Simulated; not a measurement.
Input (CCSD(T)/cc-pwCVTZ) for triplet BCl3, an excited state (the ground state is a singlet):

Input:
```yaml
crystal:
  periodic: [false, false, false]
  atoms:
    - {symbol: B, position_ang: [0.58796144, 0.28727838, 0.11862470]}
    - {symbol: Cl, position_ang: [1.39300782, -0.91100787, -0.88783579]}
    - {symbol: Cl, position_ang: [-0.61998965, -0.34876974, 1.46410158]}
    - {symbol: Cl, position_ang: [-0.94594800, 1.17528397, -0.61115541]}
basis:
  gaussian:
    orbitals: cc-pwCVTZ.json
magnetization: {spin_polarized: true, initial_magnetization: 2}
correlation: {method: ccsd_t, electrons: outside_noble_gas}
```

From its output:

```
mean field evaluation 128: about -38180.4765 eV, gradient 2.9e-1 eV
mean field evaluation 160: about -38178.2217 eV, gradient 1.2e1 eV
mean field evaluation 192: about -38180.5017 eV, gradient 6.2e-2 eV
mean field evaluation 224: about -38179.0264 eV, gradient 8.4e0 eV
mean field -38183.15716614 eV, -1403.2051443822 hartree, gradient 2.4e-6 eV, S^2 2.029227; 10 other end points of the search recorded, 0 dependent functions left out
determinant -38183.15716614 eV, -1403.2051443822 hartree, with singles and doubles -38202.41981462 eV, -1403.9130336572 hartree
determinant -38181.69528337 eV, -1403.1514211811 hartree, with singles and doubles -38201.14648590 eV, -1403.8662396896 hartree
determinant -38181.04543935 eV, -1403.1275398540 hartree, with singles and doubles -38200.69185312 eV, -1403.8495322431 hartree
determinant -38180.85550378 eV, -1403.1205598505 hartree, with singles and doubles -38200.05044072 eV, -1403.8259607721 hartree
determinant -38180.50185368 eV, -1403.1075634492 hartree, with singles and doubles -38200.28477818 eV, -1403.8345725149 hartree
determinant -38179.87077760 eV, -1403.0843718311 hartree, with singles and doubles -38199.57538265 eV, -1403.8085027102 hartree
16 core orbitals not correlated
reference -38183.15716614 eV, -1403.2051443822 hartree; 13, 11 occupied and 191, 193 virtual orbitals, 1319 factors
Unfinished report: …
Error: with its amplitudes the run needs 2.81 GiB of memory by its plan, which may be too low or too high, and 2.50 GiB are given
```

The mean field converged, and the program then stopped before the coupled-cluster iterations because it was given less memory than its plan asked for. This is a limit of the memory allowance, not a failure of the method or the molecule; no CCSD(T) energy was obtained.
